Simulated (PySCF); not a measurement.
NMR data simulated for an unnamed compound:

1H NMR (300 MHz, computed): δ 3.17 (s, 3H).

13C{1H} NMR (computed): δ 140.0 (C), 30.6 (CH3).

Computational details: σ from GIAO-B97-2/pcSseg-2, geometry from PBE0-D3(BJ)/def2-TZVP, in PySCF 2.14 (a single conformation, one averaged value for each set of equivalent atoms, no relativistic terms, gas phase).

Scale: TMS for 1H (σ = 31.64 ppm), 13C (σ = 185.38 ppm) (reference shieldings calculated alike).

**Question.** Which of these does the molecule contain: an NH or NH2 group, a carboxylic acid, an N-methyl group, a CF3 group?

**Answer.** 
- An NH or NH2 group: no.
- A carboxylic acid: no.
- An N-methyl group: yes (δC 30.6; δH 3.17 (s)).
- A CF3 group: no.

The data belong to Methylisothiocyanate (CN=C=S, C2H3NS); they needn't prove each group on their own.

Carbon signals by region: 1 in the sp2 and nitrile region (100–160 ppm), 1 below 50 ppm.

Shifts are as computed. Against solution values, carbons near 30 ppm lie about +3 ppm off and those near 130 ppm about +7 ppm. Of 1211 compounds with measured shifts, 218 miss one by over three times the rms of a fit or turn the order of signals round; such compounds aren't used in these exercises.

Timing: the B97-2/pcSseg-2 NMR shielding run behind this (7 atoms in its input) took 14 s (wall time) on one thread of Intel Xeon Platinum 8259CL, with a peak memory of 0.74 GiB. The host was shared with other jobs, which can slow a run.
